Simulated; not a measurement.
Program: an electronic-structure code.

Input:

```yaml
crystal:
  periodic: [false, false, false]
  atoms:
    - { symbol: Al, position_ang: [-0.437441, 0.100381, -1.231322] }
    - { symbol: "N", position_ang: [0.489813, 1.570472, -0.853365] }
    - { symbol: H, position_ang: [0.341762, -1.123191, -1.862977] }
    - { symbol: H, position_ang: [-1.998957, 0.126049, -0.97672] }
    - { symbol: H, position_ang: [0.514146, -0.090206, 1.559203] }
    - { symbol: P, position_ang: [0.106549, -1.327359, 2.15092] }
    - { symbol: H, position_ang: [0.100301, 2.42561, -0.466173] }
    - { symbol: H, position_ang: [1.490907, 1.681572, -0.989184] }
    - { symbol: H, position_ang: [0.607619, -2.11138, 1.063931] }
    - { symbol: H, position_ang: [-1.2146, -1.251848, 1.605788] }
basis:
  gaussian: { orbitals: def2-SVP }
hamiltonian:
  xc: b3lyp
  dispersion: d4
neb:
  order_check: false
  images: 5
  f_tol: 0.03
  max_iterations: 8
  initial_path: linear
  final_atoms:
    - { symbol: Al, position_ang: [-0.50795408, -0.32722536, -0.5758165] }
    - { symbol: "N", position_ang: [0.54788022, 1.44593847, -0.29405349] }
    - { symbol: H, position_ang: [0.21585758, -0.84445877, -1.90374661] }
    - { symbol: H, position_ang: [-1.9855617, 0.27492487, -0.67120865] }
    - { symbol: H, position_ang: [0.28447582, 1.8881175, 0.59159969] }
    - { symbol: P, position_ang: [0.0514129, -1.35014309, 1.5029555] }
    - { symbol: H, position_ang: [0.37539593, 2.1251991, -1.04066308] }
    - { symbol: H, position_ang: [1.55839858, 1.28398998, -0.25672383] }
    - { symbol: H, position_ang: [0.67530202, -2.51313756, 0.95478493] }
    - { symbol: H, position_ang: [-1.21510826, -1.98310515, 1.69297304] }
  optimiser: cg
```

Command:

```bash
$ dft run input.yaml --threads 2 --pin off --max-ram 3072MiB --backend cpu --events-out ev --progress --plain --runs-dir out
```

Question: What happens when this is run?

Answer: The program refused the input.

```
Error: YAML parse error: error: line 36 column 14: unknown variant `cg`, expected one of quadratic_models, fire, lbfgs
  --> <input>:36:14
   |
34 |     - { symbol: H, position_ang: [0.67530202, -2.51313756, 0.95478493] }
35 |     - { symbol: H, position_ang: [-1.21510826, -1.98310515, 1.69297304] }
36 |   optimiser: cg
   |              ^ unknown variant `cg`, expected one of quadratic_models, fire, lbfgs
```

The B3LYP-D4/def2-SVP path search behind this (10 atoms in its input) lasted 0.02 s of wall time on 2 threads of Arm Neoverse V2. The host was shared with other jobs. The program was a development build.
